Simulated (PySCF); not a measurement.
Species: C4H4Cl (charge +1).
SMILES: `C[C+]1C=C1Cl`

Method used: MP2 and CCSD/aug-cc-pVDZ in PySCF, restricted Hartree–Fock reference, 9 core orbitals frozen, non-relativistic, gas phase, PBE0-D3(BJ)/def2-SVP geometry.

E(HF) = -612.99332 Eh.

Problem. How large is the problem?

Solution. 155 basis functions and 44 electrons; 9 orbitals frozen, which leaves o = 13 correlated occupied and v = 133 virtual orbitals. That is o·v = 1729 singles and o·v(o·v + 1)/2 = 1495585 distinct closed-shell doubles amplitudes before symmetry; the costliest CCSD step grows as o²v⁴ = 5.3 × 10^10.

Problem. What are the MP2 and CCSD correlation energies?

Solution. MP2 -0.6502 Eh and CCSD -0.6914 Eh, which gives totals of -613.64355 and -613.68473 Eh. That is 0.724 eV for each correlated electron at CCSD (1815 kJ/mol in all, 0.113 % of the total energy); MP2 gives 94.0 % of the CCSD value.

Problem. What is the T1 diagnostic?

Solution. 0.0125, below the customary warning level of 0.02. It is the norm of the spatial-orbital singles amplitudes over the root of the number of correlated electrons, so the norm is 0.064.

Connected triples and the basis-set limit are missing.

The job also held the EOM ionisation roots. Hardware: one thread of an Intel Xeon Platinum 8488C, shared host with 96 logical CPUs at a one-minute load of 22. Cost: 2.0 min, 2.7 GiB resident at most.
